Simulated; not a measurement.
# Which isomer of CHAlB gives these data?

These gas-phase data were calculated for one isomer of CHAlB at B3LYP-D4/def2-TZVP (harmonic, unscaled wavenumbers; equilibrium rotational constants with average atomic masses):

- rotational constants: 4.752 GHz
- all wavenumbers above 1500 cm⁻¹: 3381, 1737

Candidates:

(1) `[B]1=[CH][Al]1`, a doublet
(2) `[CH]=[B][Al]`, a doublet

Problem. Which candidate do the data belong to? Where the bands don't settle it, estimate the moments of inertia from typical bond lengths.

Solution. Candidate (2). The rotational constants decide: (1) would give 38.99, 10.77, 8.439 GHz.

The same quantities for all candidates:

```tsv
	rotational constants (GHz)	wavenumbers above 1500 cm⁻¹	E above the lowest, B3LYP-D4/def2-TZVP (kcal/mol)
(1)	38.99, 10.77, 8.439	3278	0.0
(2)	4.752	3381, 1737	17.0
```

Harmonic stretches to hydrogen usually lie a few per cent above observed fundamentals. Open shells are spin-unrestricted. Programs: an electronic-structure code.

Run times: 4 timed runs behind this (inputs of 4 atoms) needed 13 to 31 s of wall time each, on 2 threads of Arm Neoverse V2. The hosts were shared, so the times are rough. The program was a development build.
